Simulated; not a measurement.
What a trial cell of ZrPt3 relaxes into

These are results of DFT PBE, scalar-relativistic, plane waves, PAW, not measurements. Cutoff 420 eV, Γ-centred k mesh, Gaussian smearing, no spin polarisation in the final step.

ZrPt3 was placed on the A15 structure type (Pm-3n, No. 223), with Zr in place of Si, Pt in place of Cr, at a guessed volume.

```
CELL_PARAMETERS angstrom
5.10464 0.00000 0.00000
0.00000 5.10464 0.00000
0.00000 0.00000 5.10464
ATOMIC_POSITIONS crystal
Zr 0.00000 0.00000 0.00000
Zr 0.50000 0.50000 0.50000
Pt 0.00000 0.50000 0.25000
Pt 0.00000 0.50000 0.75000
Pt 0.25000 0.00000 0.50000
Pt 0.75000 0.00000 0.50000
Pt 0.50000 0.75000 0.00000
Pt 0.50000 0.25000 0.00000
```

Steps on the 4×4×4 mesh (8 atoms). 5 of 5 steps are shown, and the free energy counts from the last. Trial steps that were taken back and renewals of the plane-wave basis can be among the rows.

| step | ΔF (meV/atom) | V (Å³/atom) | P (GPa) |
| --- | --- | --- | --- |
| 1 | 19.8 | 16.63 | 9.29 |
| 2 | 97.5 | 19.15 | -15.51 |
| 3 | 1.1 | 17.49 | -1.67 |
| 4 | 0.3 | 17.35 | -0.13 |
| 5 | 0.0 | 17.35 | -0.15 |

A final relaxation ran on a 8×8×8 mesh. The relaxed crystal, Pm-3n (No. 223):

```
Zr Pt
1.0
     5.17650    0.00000    0.00000
     0.00000    5.17650    0.00000
     0.00000    0.00000    5.17650
Zr Pt
2 6
Cartesian
  0.0000 0.0000 0.0000
  2.5883 2.5883 2.5883
  0.0000 2.5883 1.2941
  0.0000 2.5883 3.8824
  1.2941 0.0000 2.5883
  3.8824 0.0000 2.5883
  2.5883 3.8824 0.0000
  2.5883 1.2941 0.0000
```

For ZrPt3, the volume per atom is 17.34 Å³, the density is 16.20 g/cm³ and the energy over the elements is -0.79 eV/atom. The gap on the 8×8×8 mesh is 0 eV (a metal).

Formation energies are uncorrected and refer to the elements' standard structures at the same level.

The final run used a 8×8×8 mesh on its 8-atom cell and 0.10 eV smearing. For metals, differences of a few meV/atom aren't resolved. Spin–orbit coupling is left out.

A structure relaxed within its symmetry needn't be a true minimum.

Cost: 3 runs of about 1.2 core-minutes in all, on Intel Xeon 6975P-C (Granite Rapids) (shared hosts).